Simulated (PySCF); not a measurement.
Bonds broken one at a time in the series ethynyl-X. All species are isolated molecules in the gas phase. One relaxed conformer stands for each flexible species; it need not be the lowest. Strings in code marks are SMILES.

All values below come from PBE-D3(BJ)/def2-TZVP (PySCF). 

| species | dipole moment (D) |
|---|---|
| radical fragment (`[CH3]`) | 0.00 |
| whole molecule (`C#CCC`) | 0.86 |
| radical fragment (`[CH2]C`) | 0.34 |
| radical fragment (`C[CH]C#C`) | [?] |
| radical fragment (`[F]`) | [?] |
| radical fragment (`[OH]`) | 1.73 |
| radical fragment (`C[O]`) | 2.11 |
| whole molecule (`CN(C#C)C`) | 1.79 |
| whole molecule (`C#CC=O`) | 2.88 |
| whole molecule (`C#CC(C)=O`) | [?] |
| radical fragment (`[SiH3]`) | 0.03 |
| radical fragment (`[SH]`) | 0.87 |

Problem. Complete the blanks.

Solution. 
- radical fragment (`C[CH]C#C`), dipole moment (D): 0.69
- radical fragment (`[F]`), dipole moment (D): 0.00
- whole molecule (`C#CC(C)=O`), dipole moment (D): 2.96
